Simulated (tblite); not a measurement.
**C3HNO (SMILES N#CC=C=O) at GFN2-xTB**

What is the energy change on altering one bond length of C3HNO at GFN2-xTB? 

Program for the calculation: tblite 0.8.0.

13 further runs of the same task are left out: 13 set aside as unsound or not needed.

### 1 The molecule

The species is C3HNO (6 atoms), meant as a singlet with charge 0. As SMILES, `N#CC=C=O`. The shape was relaxed beforehand at GFN2-xTB.

Bond lengths: N1–C2 1.145 Å, C2–C3 1.405 Å, C3–C4 1.304 Å, C4–O5 1.154 Å, C3–H6 1.078 Å. Angles: N1–C2–C3 178.3°, C2–C3–C4 121.6°, C3–C4–O5 179.6°, C2–C3–H6 117.1°, C4–C3–H6 121.3°.

### 2 Vibrational wavenumbers at GFN2-xTB

start.xyz

```xyz
6
start geometry
N      0.321485    -2.191242     0.740327
C      0.288898    -1.077170     0.477213
C      0.279874     0.296222     0.179795
C     -0.571439     0.807420    -0.664962
O     -1.327982     1.252902    -1.413656
H      1.009174     0.911858     0.681273
```

job.py

```python
"""GFN2-xTB harmonic vibrations"""
import json
import numpy as np
from tblite.interface import Calculator
from tblite.interface import symbols_to_numbers
from ase.data import atomic_masses

symbols = list(map(str, np.loadtxt("start.xyz", skiprows=2, usecols=0, dtype=str, ndmin=1)))
numbers = np.array(symbols_to_numbers(symbols))
positions = np.loadtxt("start.xyz", skiprows=2, usecols=(1, 2, 3), ndmin=2) / 0.5291772

xtb = Calculator("GFN2-xTB", numbers, positions, charge=0, uhf=0)
xtb.set("verbosity", 0)
xtb.set("accuracy", 0.01)
res = xtb.singlepoint()
h = 0.005  # bohr
n = positions.size
H, D = np.zeros((n, n)), np.zeros((n, 3))
for a in range(n):
    g, d = [], []
    for sign in (1, -1):
        x = positions.ravel().copy()
        x[a] += sign * h
        xtb.update(x.reshape(-1, 3))
        y = xtb.singlepoint()
        g.append(y.get('gradient').ravel())
        d.append(y.get('dipole'))
    H[a], D[a] = (g[0] - g[1]) / (2 * h), (d[0] - d[1]) / (2 * h)
mass = np.repeat(atomic_masses[numbers], 3)
H = (H + H.T) / 2 / np.sqrt(np.outer(mass, mass))
# project out translations and rotations
com = positions - atomic_masses[numbers] @ positions / atomic_masses[numbers].sum()
T = [np.tile(v, len(numbers)) for v in np.eye(3)] + [np.cross(com, v).ravel() for v in np.eye(3)]
U, sv, _ = np.linalg.svd((np.array(T) * np.sqrt(mass)).T)
Q = U[:, (sv > 1e-3 * sv.max()).sum():]
w, V = np.linalg.eigh(Q.T @ H @ Q)
freq = np.sign(w) * np.sqrt(np.abs(w)) * 5140.487
inten = (((Q @ V).T / np.sqrt(mass)) @ D) ** 2
inten = inten.sum(axis=1) * 974.88
print(f"E = {res.get('energy'):.8f} Eh, max gradient {np.abs(res.get('gradient')).max():.2e} Eh/bohr")
print("mode   frequency/cm^-1   IR/(km/mol)")
for i, (v, s) in enumerate(zip(freq, inten), 1):
    print(f"{i:4d} {v:14.2f} {s:14.3f}")
zpe = freq[freq > 0].sum() / 2 / 219474.63
print(f"imaginary modes: {(freq < -10).sum()}, zero-point energy {zpe:.6f} Eh = {zpe * 627.5095:.4f} kcal/mol")
out = {k: np.asarray(res.get(k)).tolist() for k in ("energy", "gradient", "charges", "dipole", "orbital-energies", "orbital-occupations")}
out.update(symbols=symbols, positions=(positions * 0.529177210903).tolist(), frequencies=freq.tolist(), intensities=inten.tolist(), zpe=zpe)
json.dump(out, open("results.json", "w"))
```

Launch:

```bash
python job.py
```

Log:

```text
E = -13.83662726 Eh, max gradient 1.44e-05 Eh/bohr
mode   frequency/cm^-1   IR/(km/mol)
   1         129.43          6.521
   2         388.89          0.000
   3         389.17          1.792
   4         447.22         27.250
   5         580.04         54.598
   6         603.74         13.585
   7         979.02         15.101
   8        1047.28         31.302
   9        1385.27         13.404
  10        2284.04       1474.007
  11        2390.03        146.154
  12        3083.29         13.339
imaginary modes: 0, zero-point energy 0.031228 Eh = 19.5957 kcal/mol
```

Wall time 0.42 s (1 thread of Arm Neoverse N1, shared host).

### 3 The distorted shape: energy and forces at GFN2-xTB

calc.py

```python
import json
import numpy as np
from ase import Atoms
from ase.units import Bohr
from tblite.ase import TBLite
from ase.units import Hartree
from ase.units import Debye

system = Atoms(["N", "C", "C", "C", "O", "H"], positions=Bohr * np.array([
    [0.609588, -4.919507, 1.570190],
    [0.554502, -2.814749, 1.069791],
    [0.532147, 0.558830, 0.336012],
    [-1.079978, 1.524574, -1.257008],
    [-2.510426, 2.368791, -2.669900],
    [1.904504, 1.724980, 1.289568],
]))
start = system.get_positions()

system.calc = TBLite(
    method="GFN2-xTB",
    multiplicity=1,
    accuracy=0.1,
    spin_polarization=1.0,
    verbosity=0,
)
print(f"Potential energy: {system.get_potential_energy() / Hartree:.6f} Eh")
print(f"Dipole: {np.linalg.norm(system.get_dipole_moment()) / Debye:.4f} D")
for a, q in zip(system, system.get_charges()):
    print(f"{a.symbol}{a.index + 1} {q:+.4f}")
print("Forces (eV/angstrom):")
for a, F in zip(system, system.get_forces()):
    print(f"{a.symbol:<2} {F[0]:11.6f} {F[1]:11.6f} {F[2]:11.6f}")
json.dump(dict(energy=system.get_potential_energy(), forces=system.get_forces().tolist(), dipole=system.get_dipole_moment().tolist(), charges=system.get_charges().tolist(),
               symbols=system.get_chemical_symbols(), start=start.tolist(), final=system.positions.tolist()), open("results.json", "w"))
```

Launch:

```bash
python calc.py
```

Log:

```text
Potential energy: -13.771719 Eh
Dipole: 2.3236 D
N1 -0.1441
C2 +0.1066
C3 -0.1235
C4 +0.2608
O5 -0.2020
H6 +0.1021
Forces (eV/angstrom):
N    -0.034137    1.432008   -0.342226
C    -0.069992    4.143283   -0.926371
C    -0.335796   -3.998894    0.566021
C     0.813775   -1.174775    0.951868
O    -0.286297    0.216874   -0.296971
H    -0.087553   -0.618496    0.047679
```

Run time: 0.32 s. Hardware: 1 thread of Arm Neoverse N1, shared host.

### 4 Results

Level: GFN2-xTB.

```
                                                         quantity         value
                                        first shape: total energy  -13.83663 Eh
                                       first shape: dipole moment        3.34 D
                                         first shape: HOMO energy     -11.53 eV
                                         first shape: LUMO energy      -8.11 eV
                                       first shape: HOMO–LUMO gap       3.42 eV
                            first shape: largest force on an atom    0.001 eV/Å
                          first shape: lowest harmonic wavenumber      129 cm⁻¹
                         first shape: highest harmonic wavenumber     3083 cm⁻¹
                                   first shape: zero-point energy   82.0 kJ/mol
                                    distorted shape: total energy  -13.77172 Eh
                                   distorted shape: dipole moment        2.32 D
                        distorted shape: largest force on an atom    4.246 eV/Å
energy change with the C2–C3 bond stretched from 1.405 to 1.827 Å      1.766 eV
```

What this shows: With the C2–C3 bond stretched from 1.405 to 1.827 Å the energy rises by 1.77 eV (41 kcal/mol). All 12 modes (first shape) are real, so the shape is a minimum at this level. Mulliken charges (first shape) run from -0.23 on N1 to +0.27 on C4. Mulliken charges (distorted shape) run from -0.20 on O5 to +0.26 on C4.
